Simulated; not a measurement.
# CH2OS2: a reaction over two bond lengths

How does the energy of CH₂OS₂ change over two coordinates at once? A grid of runs gives the map.

Method: RKS CAM-B3LYP-D4/def2-SVP; program: unnamed code.

## Step 1: Reference run: CH2OS2, relaxed

The input, input.yaml:

```yaml
crystal:
  periodic: [false, false, false]
  atoms:
    - { symbol: H, position_ang: [1.320611, 0.579571, 0.90223] }
    - { symbol: S, position_ang: [1.467199, 0.869765, -0.865587] }
    - { symbol: C, position_ang: [0.132609, 0.08972, -0.170789] }
    - { symbol: S, position_ang: [-1.249871, -0.525076, -1.049217] }
    - { symbol: O, position_ang: [0.21777, -0.021521, 1.120415] }
    - { symbol: H, position_ang: [-1.888318, -0.992359, 0.062948] }
basis:
  gaussian: { orbitals: def2-SVP }
hamiltonian:
  xc: { name: CAM-B3LYP }
  dispersion: d4
output:
  forces: true
relax:
  f_tol: 0.02
  max_steps: 120
  constraints: [{ distance: [0, 4] }, { distance: [0, 1] }]
  escape_saddle: false
```

Started as:

```bash
> dft run input.yaml --threads 1 --pin off --max-ram 2560MiB --backend cpu --events-out ev --progress --plain --runs-dir out
```

The log of the run (excerpt; [...] marks lines left out):

```text
Warning: RAYON_NUM_THREADS=1 ignored (pool sized by the plan → 1); use --threads N
[...]
Functional definition: CAM-B3LYP
[...]
770 factors; integrals over basis functions are off by at most 3.1e-4 eV
244 factors; integrals over basis functions are off by at most 1.1e-6 eV
[...]
mean field -24775.94106945 eV, -910.4990405663 hartree, gradient 5.4e-5 eV, S^2 0.000000; 0 other end points of the search recorded, 0 dependent functions left out
[...]
reference -24775.94115672 eV, -910.4990437734 hartree; 24, 24 occupied and 50, 50 virtual orbitals, 770 factors
relax step   1: F+E_penalty+E_count = -24776.06837769 eV  Δ(F+E_penalty+E_count) = +0.000e0 eV  max|allowed force component| = 1.224e0 eV/Å  Δτ_max = 0.0000 Å  (29 SCF iters, accepted)
[...]
relax step   3: F+E_penalty+E_count = -24776.09328254 eV  Δ(F+E_penalty+E_count) = -2.020e-3 eV  max|allowed force component| = 1.162e-1 eV/Å  Δτ_max = 0.0096 Å  (33 SCF iters, accepted)
[...]
relax step   4: F+E_penalty+E_count = -24776.09386645 eV  Δ(F+E_penalty+E_count) = -5.839e-4 eV  max|allowed force component| = 1.752e-2 eV/Å  Δτ_max = 0.0069 Å  (33 SCF iters, accepted)
  distance H 0 - O 4 held at 1.274823 Å   reaction = +1.6289e0 eV/Å
  distance H 0 - S 1 held at 1.797464 Å   reaction = -1.8922e-1 eV/Å
770 factors; integrals over basis functions are off by at most 3.4e-4 eV
244 factors; integrals over basis functions are off by at most 1.0e-6 eV
mean field -24775.96626688 eV, -910.4999665548 hartree, gradient 1.2e-5 eV, S^2 0.000000; 1 other end points of the search recorded, 0 dependent functions left out
[...]
reference -24775.96635436 eV, -910.4999697694 hartree; 24, 24 occupied and 50, 50 virtual orbitals, 770 factors
Total energy: -24776.09395392 eV, -910.5046589671 hartree
Atom 0 at     1.324554     0.580436     0.913458 Å, force    -1.428313    -0.795011     0.417549 eV/Å
Atom 1 at     1.455388     0.862584    -0.856895 Å, force     0.025620     0.035432    -0.187370 eV/Å
Atom 2 at     0.129088     0.088560    -0.176579 Å, force    -0.017241    -0.010036     0.017523 eV/Å
Atom 3 at    -1.247251    -0.525068    -1.039031 Å, force    -0.002003    -0.000490    -0.005108 eV/Å
Atom 4 at     0.215053    -0.020246     1.096115 Å, force     1.419698     0.769227    -0.243585 eV/Å
Atom 5 at    -1.876833    -0.986166     0.062932 Å, force     0.002239     0.000877     0.000990 eV/Å
Dipole moment:    -0.310195    -0.174683     0.107032 e Å
```

Run time: 10 s. Hardware: 1 thread of Intel Xeon Platinum 8488C (Sapphire Rapids), shared host; peak memory 0.19 GiB.

Along the way:

```
step  energy from step 1 (eV)  largest force component (eV/Å)
   1                   0.0000                          1.2242
   2                  -0.0229                          0.3719
   3                  -0.0249                          0.1162
   4                  -0.0255                          0.0175
```

Distances of close pairs at the start and the end, largest changes first:

```
 bond  before (Å)  after (Å)  change (Å)
C3–O5       1.299      1.280      -0.019
S2–C3       1.695      1.680      -0.015
S4–H6       1.365      1.350      -0.015
C3–S4       1.750      1.736      -0.013
```

## Step 2: The grid

First coordinate, distance H1–O5 (bond that forms): 11 values from 0.873 to 2.073 Å. Second coordinate, distance H1–S2 (bond that breaks): 11 values from 1.224 to 2.724 Å.

Relaxed at each point: all other coordinates. Energies count from a guessed transition structure relaxed with its forming and breaking bonds held. Points are written as (first, second).

Below, 3 of the grid's runs; all are launched alike.

## Step 3: The run at (1.033 Å, 2.184 Å)

The input, input.yaml:

```yaml
crystal:
  periodic: [false, false, false]
  atoms:
    - { symbol: H, position_ang: [1.173972, 0.476887, 1.121592] }
    - { symbol: S, position_ang: [1.435443, 0.870614, -1.010653] }
    - { symbol: C, position_ang: [0.185928, 0.12813, -0.25817] }
    - { symbol: S, position_ang: [-1.230962, -0.519054, -1.017869] }
    - { symbol: O, position_ang: [0.256759, 0.006828, 1.051924] }
    - { symbol: H, position_ang: [-1.821139, -0.963305, 0.113175] }
basis:
  gaussian: { orbitals: def2-SVP }
hamiltonian:
  xc: { name: CAM-B3LYP }
  dispersion: d4
output:
  forces: true
relax:
  f_tol: 0.02
  max_steps: 50
  escape_saddle: false
  constraints: [{ distance: [0, 4] }, { distance: [0, 1] }]
scf:
  lower_state_search: "off"
```

Started as:

```bash
> dft run input.yaml --threads 1 --pin off --max-ram 2560MiB --backend cpu --events-out ev --progress --plain --runs-dir out
```

The log of the run (excerpt; [...] marks lines left out):

```text
Warning: RAYON_NUM_THREADS=1 ignored (pool sized by the plan → 1); use --threads N
[...]
[... 1 set-up line as earlier in the session ...]
[...]
768 factors; integrals over basis functions are off by at most 6.2e-4 eV
244 factors; integrals over basis functions are off by at most 9.5e-7 eV
[...]
mean field -24776.85870109 eV, -910.5327629070 hartree, gradient 5.9e-6 eV, S^2 0.000000; 0 other end points of the search recorded, 0 dependent functions left out
[...]
reference -24776.85879020 eV, -910.5327661816 hartree; 24, 24 occupied and 50, 50 virtual orbitals, 768 factors
relax step   1: F+E_penalty+E_count = -24776.98589916 eV  Δ(F+E_penalty+E_count) = +0.000e0 eV  max|allowed force component| = 1.827e-1 eV/Å  Δτ_max = 0.0000 Å  (15 SCF iters, accepted)
[...]
  distance H 0 - O 4 held at 1.033000 Å   reaction = +1.6726e0 eV/Å
  distance H 0 - S 1 held at 2.184000 Å   reaction = -9.4855e-1 eV/Å
Total energy: -24776.98818697 eV, -910.5375214252 hartree
Atom 0 at     1.173441     0.476354     1.125888 Å, force    -1.597496    -0.932419     0.804952 eV/Å
Atom 1 at     1.433919     0.869234    -1.006634 Å, force     0.112760     0.170852    -0.925617 eV/Å
Atom 2 at     0.184123     0.127705    -0.263378 Å, force     0.000033     0.000202    -0.001212 eV/Å
Atom 3 at    -1.237529    -0.521433    -1.024727 Å, force     0.000464    -0.000404     0.000508 eV/Å
Atom 4 at     0.256475     0.006653     1.050761 Å, force     1.484055     0.761643     0.120999 eV/Å
Atom 5 at    -1.810428    -0.958412     0.118088 Å, force     0.000185     0.000127     0.000370 eV/Å
Dipole moment:    -0.277074    -0.182619     0.317054 e Å
Checks for a lower state left out: stability, starts, cluster_reference, orbital_swaps, neighbouring_geometries, increment
```

Wall time 8.1 s (1 thread of Intel Xeon Platinum 8488C (Sapphire Rapids), shared host); peak memory 0.18 GiB.

Along the way:

```
step  energy from step 1 (eV)  largest force component (eV/Å)
   1                   0.0000                          0.1827
   2                  -0.0019                          0.1063
   3                  -0.0022                          0.0377
   4                  -0.0022                          0.0286
   5                  -0.0022                          0.0012
```

Distances of close pairs at the start and the end, largest changes first:

```
 bond  before (Å)  after (Å)  change (Å)
C3–S4       1.733      1.738      +0.005
S2–C3       1.637      1.632      -0.004
C3–O5       1.318      1.322      +0.004
S4–H6       1.351      1.351      +0.000
H1–O5       1.033      1.033      +0.000
```

Energy on the map's scale: −86 kJ/mol.

## Step 4: Point (2.073 Å, 1.308 Å)

The input, input.yaml:

```yaml
crystal:
  periodic: [false, false, false]
  atoms:
    - { symbol: H, position_ang: [1.764861, 0.848053, 0.598293] }
    - { symbol: S, position_ang: [1.43617, 0.829514, -0.6676] }
    - { symbol: C, position_ang: [0.023754, 0.009788, 0.021853] }
    - { symbol: S, position_ang: [-1.2582, -0.525444, -1.081438] }
    - { symbol: O, position_ang: [0.040383, -0.125226, 1.21167] }
    - { symbol: H, position_ang: [-2.00697, -1.036582, -0.082778] }
basis:
  gaussian: { orbitals: def2-SVP }
hamiltonian:
  xc: { name: CAM-B3LYP }
  dispersion: d4
output:
  forces: true
relax:
  f_tol: 0.02
  max_steps: 50
  escape_saddle: false
  constraints: [{ distance: [0, 4] }, { distance: [0, 1] }]
scf:
  lower_state_search: "off"
```

Started as:

```bash
> dft run input.yaml --threads 1 --pin off --max-ram 2560MiB --backend cpu --events-out ev --progress --plain --runs-dir out
```

The log of the run (excerpt; [...] marks lines left out):

```text
Warning: RAYON_NUM_THREADS=1 ignored (pool sized by the plan → 1); use --threads N
[...]
[... 1 set-up line as earlier in the session ...]
[...]
764 factors; integrals over basis functions are off by at most 4.4e-4 eV
244 factors; integrals over basis functions are off by at most 1.2e-6 eV
[...]
mean field -24777.08409125 eV, -910.5410458426 hartree, gradient 1.9e-6 eV, S^2 0.000000; 0 other end points of the search recorded, 0 dependent functions left out
[...]
reference -24777.08417949 eV, -910.5410490852 hartree; 24, 24 occupied and 50, 50 virtual orbitals, 764 factors
relax step   1: F+E_penalty+E_count = -24777.21136928 eV  Δ(F+E_penalty+E_count) = +0.000e0 eV  max|allowed force component| = 2.273e-1 eV/Å  Δτ_max = 0.0000 Å  (15 SCF iters, accepted)
[...]
  distance H 0 - O 4 held at 2.073000 Å   reaction = -1.0381e0 eV/Å
  distance H 0 - S 1 held at 1.308001 Å   reaction = -1.2735e0 eV/Å
Total energy: -24777.21624502 eV, -910.5459024042 hartree
Atom 0 at     1.754132     0.843493     0.589298 Å, force     1.180551     0.504718     0.916120 eV/Å
Atom 1 at     1.431322     0.828207    -0.678151 Å, force    -0.323865    -0.019099    -1.230880 eV/Å
Atom 2 at     0.028468     0.011043     0.033810 Å, force     0.000564    -0.005306     0.017435 eV/Å
Atom 3 at    -1.245657    -0.519333    -1.078139 Å, force     0.000153     0.001897    -0.007545 eV/Å
Atom 4 at     0.036142    -0.128753     1.222206 Å, force    -0.859222    -0.483108     0.304257 eV/Å
Atom 5 at    -2.004410    -1.034554    -0.089023 Å, force     0.001819     0.000898     0.000613 eV/Å
Dipole moment:    -0.083436    -0.030590    -0.106730 e Å
Checks for a lower state left out: stability, starts, cluster_reference, orbital_swaps, neighbouring_geometries, increment
```

Wall time 5 s (1 thread of Intel Xeon Platinum 8488C (Sapphire Rapids), shared host); peak memory 0.17 GiB.

Energy on the map's scale: −108 kJ/mol.

[end of part 1 of 2]
